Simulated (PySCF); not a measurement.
C$_{2}$H$_{7}$N, triplet, at the geometry of the source list (a higher spin typed on purpose: for a closed-shell molecule this is an excited state); CASSCF(2,3)/6-31G run with PySCF.

Input for PySCF:
```python
from pyscf import gto, scf, mcscf
import numpy

mol = gto.Mole()
mol.atom = '''
    C     1.190000    0.188700    0.124200
    N    -0.014000    0.200400   -0.680100
    C    -1.204600   -0.085400    0.093100
    H     1.365700   -0.767500    0.643000
    H     1.112000    0.973700    0.876900
    H     2.046200    0.402900   -0.513300
    H     0.073900   -0.482500   -1.428500
    H    -1.175700   -1.059900    0.604700
    H    -2.070800   -0.063000   -0.567800
    H    -1.322800    0.692500    0.847700
'''
mol.basis = '6-31g'
mol.charge = 0
mol.spin = 2
mol.verbose = 4
mol.build()

mf = scf.ROHF(mol)
mf.kernel()
mc = mcscf.CASSCF(mf, 3, 2)
mc.fix_spin_(ss=2.0)
mc.kernel()
occ = numpy.linalg.eigvalsh(mc.fcisolver.make_rdm1(mc.ci, mc.ncas, mc.nelecas))[::-1]
ss = mc.fcisolver.spin_square(mc.ci, mc.ncas, mc.nelecas)[0]
print('natural occupations', occ.round(4), ' <S^2>', round(ss, 4))
```

What the program printed (banner, timings and long lists left out):

```
PySCF version 2.14.0

[INPUT] verbose = 4
[INPUT] num. atoms = 10
[INPUT] num. electrons = 26
[INPUT] charge = 0
[INPUT] spin (= nelec alpha-beta = 2S) = 2
[INPUT] symmetry False subgroup None
[INPUT] Mole.unit = angstrom
[INPUT] Symbol           X                Y                Z      unit          X                Y                Z       unit  Magmom
[INPUT]  1 C      1.190000000000   0.188700000000   0.124200000000 AA    2.248774088232   0.356591319705   0.234703984671 Bohr   0.0
[INPUT]  2 N     -0.014000000000   0.200400000000  -0.680100000000 AA   -0.026456165744   0.378701115363  -1.285202737317 Bohr   0.0
[INPUT]  3 C     -1.204600000000  -0.085400000000   0.093100000000 AA   -2.276364089651  -0.161382611038   0.175933502197 Bohr   0.0
[INPUT]  4 H      1.365700000000  -0.767500000000   0.643000000000 AA    2.580798968319  -1.450364800604   1.215093898095 Bohr   0.0
[INPUT]  5 H      1.112000000000   0.973700000000   0.876900000000 AA    2.101375450516   1.840026327489   1.657100838631 Bohr   0.0
[INPUT]  6 H      2.046200000000   0.402900000000  -0.513300000000 AA    3.866757596085   0.761370655587  -0.969996419739 Bohr   0.0
[INPUT]  7 H      0.073900000000  -0.482500000000  -1.428500000000 AA    0.139650760605  -0.911792855103  -2.699473768941 Bohr   0.0
[INPUT]  8 H     -1.175700000000  -1.059900000000   0.604700000000 AA   -2.221751004651  -2.002920719427   1.142717387524 Bohr   0.0
[INPUT]  9 H     -2.070800000000  -0.063000000000  -0.567800000000 AA   -3.913244858749  -0.119052745848  -1.072986493528 Bohr   0.0
[INPUT] 10 H     -1.322800000000   0.692500000000   0.847700000000 AA   -2.499729717575   1.308635341261   1.601920835794 Bohr   0.0

nuclear repulsion = 84.5221235075744
number of shells = 29
number of NR pGTOs = 94
number of NR cGTOs = 41
basis = 6-31g
ecp = {}

******** <class 'pyscf.scf.rohf.ROHF'> ********
method = ROHF
initial guess = minao
damping factor = 0
level_shift factor = 0
DIIS = <class 'pyscf.scf.diis.CDIIS'>
diis_start_cycle = 1
diis_space = 8
diis_damp = 0
SCF conv_tol = 1e-09
SCF conv_tol_grad = None
SCF max_cycles = 50
direct_scf = True
direct_scf_tol = 1e-13
num. doubly occ = 12  num. singly occ = 2
Set gradient conv threshold to 3.16228e-05
init E= -134.519173723125
  HOMO = 0.152278994789368  LUMO = 0.213647665693789  gap/eV = 1.66993
cycle= 1 E= -133.843646400367  delta_E= 0.676  |g|= 0.375  |ddm|= 6.46
  HOMO = 0.0665634350461781  LUMO = 0.228846105402531  gap/eV = 4.41594
cycle= 2 E= -133.905634432209  delta_E= -0.062  |g|= 0.187  |ddm|= 2.51
  HOMO = 0.102996612904395  LUMO = 0.249793047802898  gap/eV = 3.99453
cycle= 3 E= -133.923248555744  delta_E= -0.0176  |g|= 0.0693  |ddm|= 0.556
  HOMO = 0.104831348855668  LUMO = 0.254254020978396  gap/eV = 4.06600
cycle= 4 E= -133.929610436524  delta_E= -0.00636  |g|= 0.0365  |ddm|=  1.2
  HOMO = 0.112141216641325  LUMO = 0.249234979119189  gap/eV = 3.73051
cycle= 5 E= -133.931400638921  delta_E= -0.00179  |g|= 0.0229  |ddm|= 0.546
  HOMO = 0.125154182708446  LUMO = 0.242725448779672  gap/eV = 3.19928
cycle= 6 E= -133.932791374224  delta_E= -0.00139  |g|= 0.00999  |ddm|= 0.952
  HOMO = 0.131696023455066  LUMO = 0.239337348079856  gap/eV = 2.92907
cycle= 7 E= -133.932872729013  delta_E= -8.14e-05  |g|= 0.0034  |ddm|= 0.147
  HOMO = 0.128841366164597  LUMO = 0.240854410948929  gap/eV = 3.04803
cycle= 8 E= -133.932876782373  delta_E= -4.05e-06  |g|= 0.000996  |ddm|= 0.0493
  HOMO = 0.129264678389308  LUMO = 0.240600269545323  gap/eV = 3.02960
cycle= 9 E= -133.932880462754  delta_E= -3.68e-06  |g|= 0.000369  |ddm|= 0.0568
  HOMO = 0.129556043536643  LUMO = 0.240442679218354  gap/eV = 3.01738
cycle= 10 E= -133.932880704907  delta_E= -2.42e-07  |g|= 0.000151  |ddm|= 0.0137
  HOMO = 0.129470958840906  LUMO = 0.240489451351443  gap/eV = 3.02097
cycle= 11 E= -133.932880725961  delta_E= -2.11e-08  |g|= 3.3e-05  |ddm|= 0.000869
  HOMO = 0.129470745450271  LUMO = 0.240485923144208  gap/eV = 3.02088
cycle= 12 E= -133.932880728652  delta_E= -2.69e-09  |g|= 1.44e-05  |ddm|= 0.00138
  HOMO = 0.129475869900516  LUMO = 0.240484643772607  gap/eV = 3.02070
cycle= 13 E= -133.93288072896  delta_E= -3.08e-10  |g|= 3.92e-06  |ddm|= 0.00027
  HOMO = 0.129476215938494  LUMO = 0.240484244207549  gap/eV = 3.02068
Extra cycle  E= -133.932880728995  delta_E= -3.5e-11  |g|= 2.61e-06  |ddm|= 9.67e-05
converged SCF energy = -133.932880728995

******** <class 'pyscf.mcscf.mc1step.CASSCF'> ********
CAS (2e+0e, 3o), ncore = 12, nvir = 26
max_cycle_macro = 50
max_cycle_micro = 4
conv_tol = 1e-07
conv_tol_grad = None
orbital rotation max_stepsize = 0.02
orbital rotation threshold for CI restart = 0.01
augmented hessian ah_max_cycle = 30
augmented hessian ah_conv_tol = 1e-12
augmented hessian ah_linear dependence = 1e-14
augmented hessian ah_level shift = 1e-08
augmented hessian ah_start_tol = 2.5
augmented hessian ah_start_cycle = 3
augmented hessian ah_grad_trust_region = 3
kf_trust_region = 3
kf_interval = 4
ci_response_space = 4
ci_grad_trust_region = 3
with_dep4 0
natorb = False
canonicalization = True
sorting_mo_energy = False
ao2mo_level = 2
internal_rotation = False
******** <class 'pyscf.fci.addons.SpinPenaltyFCISolver'> ********
max. cycles = 50
conv_tol = 1e-08
davidson only = True
linear dependence = 1e-12
level shift = 0.001
max iter space = 12
nroots = 1
pspace_size = 400
spin = None
CASCI E = -133.932880728995  S^2 = 2.0000000
Set conv_tol_grad to 0.000316228
macro iter   1 (  1 JK    1 micro), CASSCF E = -133.932880728995  dE =  0.00000000e+00  S^2 = 2.0000000
               |grad[o]|=2.65e-06  |grad[c]|=1.24e-08  |ddm|=    0  |maxRot[o]|=    0
1-step CASSCF converged in   1 macro (  1 JK   1 micro) steps
CASSCF canonicalization
Density matrix diagonal elements [1.00000000e+00 1.00000000e+00 1.01061504e-13]
CASSCF energy = -133.932880728995
CASCI E = -133.932880728995  E(CI) = -0.952580185837064  S^2 = 2.0000000
natural occupations [ 1.  1. -0.]  <S^2> 2.0
```
